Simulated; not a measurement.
A nudged elastic band was laid between two geometries of Al2H3S (6 atoms, charge 0, multiplicity 2).

These are results of an electronic-structure code, UKS B3LYP-D4/def2-SVP, not measurements.

* movable images: 7
* climbing image: yes
* spring: 5.0 eV/Å²
* optimiser: quadratic models (default)
* start path: through a guess of the saddle point
* force threshold: 0.03 eV/Å
* iteration limit: 56
* end points: relaxed

Initial state:

```xyz
6
Properties=species:S:1:pos:R:3
Al -2.127 -0.421 -0.670
Al 0.206 0.457 -0.048
S 1.356 -0.752 1.404
H -2.530 -1.364 -1.904
H 0.763 1.911 -0.374
H 2.332 0.168 1.592
```

Final state:

```xyz
6
Properties=species:S:1:pos:R:3
Al -1.889 -0.428 -0.489
Al 0.336 0.807 -0.113
S 1.846 0.042 1.310
H -2.217 -1.533 -1.608
H 0.630 2.293 -0.589
H 1.294 -1.182 1.489
```

Which bonds break or form, and what moves?

No bond is made or broken. The dihedral H5–Al2–S3–H6 goes from -2 to 180°.

What energy profile does the band end with?

The forces met the threshold. The highest image is number 7 of 0 to 8, 0.247 eV above the ends, which have the same energy within 2 meV. A vibrational analysis at the climbing image gives one clearly imaginary mode, 293i cm⁻¹: a first-order saddle point.

```json
{"image": "0", "path coordinate (Å)": "0.00", "energy (eV)": "0.000", "dihedral H5–Al2–S3–H6 (°)": "-2"}
{"image": "1", "path coordinate (Å)": "0.28", "energy (eV)": "0.008", "dihedral H5–Al2–S3–H6 (°)": "4"}
{"image": "2", "path coordinate (Å)": "0.56", "energy (eV)": "0.030", "dihedral H5–Al2–S3–H6 (°)": "12"}
{"image": "3", "path coordinate (Å)": "0.84", "energy (eV)": "0.068", "dihedral H5–Al2–S3–H6 (°)": "23"}
{"image": "4", "path coordinate (Å)": "1.12", "energy (eV)": "0.118", "dihedral H5–Al2–S3–H6 (°)": "37"}
{"image": "5", "path coordinate (Å)": "1.40", "energy (eV)": "0.175", "dihedral H5–Al2–S3–H6 (°)": "54"}
{"image": "6", "path coordinate (Å)": "1.68", "energy (eV)": "0.225", "dihedral H5–Al2–S3–H6 (°)": "72"}
{"image": "7", "path coordinate (Å)": "1.96", "energy (eV)": "0.247", "dihedral H5–Al2–S3–H6 (°)": "91"}
{"image": "8", "path coordinate (Å)": "3.22", "energy (eV)": "0.001", "dihedral H5–Al2–S3–H6 (°)": "180"}
```

What is the geometry of the highest image?


```xyz
6
Properties=species:S:1:pos:R:3
Al -1.775 -0.540 -0.575
Al 0.380 0.734 -0.209
S 1.909 -0.560 0.811
H -2.370 -1.475 -1.731
H 0.583 2.307 -0.302
H 1.274 -0.465 2.006
```

What are the harmonic wavenumbers there?

293i, 58, 228, 273, 335, 403, 455, 570, 607, 1855, 1900, 2651 cm⁻¹.

The run took 11 min on 1 thread of Arm Neoverse V1 (shared host), peak memory 0.18 GiB.
